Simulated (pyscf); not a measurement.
`[SH][Sn]([Cl])([Cl])[Cl]` + `[FH]` → `[SH2]` + `[F][Sn]([Cl])([Cl])[Cl]`, a four-centre exchange (singlet surface; S–Sn, F–H broken, H–S, F–Sn formed). Single points on ωB97X-D3(BJ)/def2-SVP structures (PySCF, gas phase). Energies in kcal/mol from the separated reactants.

Small-basis levels: PySCF, no dispersion term, spherical d functions. AM1 to PM7: differences of heats of formation from MOPAC. Cost: rough CPU time at the saddle relative to B3LYP/6-31G*+LANL2DZ, from one job on a shared machine.

| level | barrier | reaction energy | cost |
|---|---|---|---|
| MP2/6-31G*+LANL2DZ | 7.6 | -13.0 | 0.2 |
| BP86/6-31G*+LANL2DZ | -0.9 | -11.0 | 1 |
| PBE/6-31G*+LANL2DZ | -3.2 | -10.8 | 2 |
| B3LYP/LANL2DZ | 8.4 | -6.2 | 0.5 |
| B3LYP/6-31G*+LANL2DZ | 3.1 | -13.4 | 1 |
| B3LYP/6-311+G**+LANL2DZ | 14.1 | -2.0 | 2 |
| PBE/def2-SVP | 1.8 | +1.2 | 2 |
| B3LYP/def2-SVP | 9.1 | +0.2 | 1 |
| AM1 | 28.1 | -9.9 | – |
| PM3 | 38.7 | +5.4 | – |
| PM6 | 18.3 | +8.4 | – |
| PM7 | 26.4 | +8.0 | – |
| ωB97M-D3(BJ)/def2-TZVP | 14.8 | +2.9 | – |

Against the last row the barrier runs from -18.0 (PBE/6-31G*+LANL2DZ) to +23.9 kcal/mol (PM3). At BP86/6-31G*+LANL2DZ, PBE/6-31G*+LANL2DZ this geometry lies under one side, so the entry may be no barrier of that level: it is a single point on another level's saddle. ωB97M-D3(BJ)/def2-TZVP has limits of its own. On the product side the descent ends in an adduct with a S–Sn contact, 8.5 kcal/mol under the separated species and 15.9 kcal/mol under the saddle at ωB97X-D3(BJ)/def2-TZVP. What is counted as broken (S–Sn) persists as a longer contact in the product adduct; parting that adduct is a step of its own. This is the saddle that the search found; another between the same sides may lie lower. Sn carries the def2 core potential in the def2 rows and the LANL2DZ one in the LANL2DZ rows, without spin-orbit coupling.
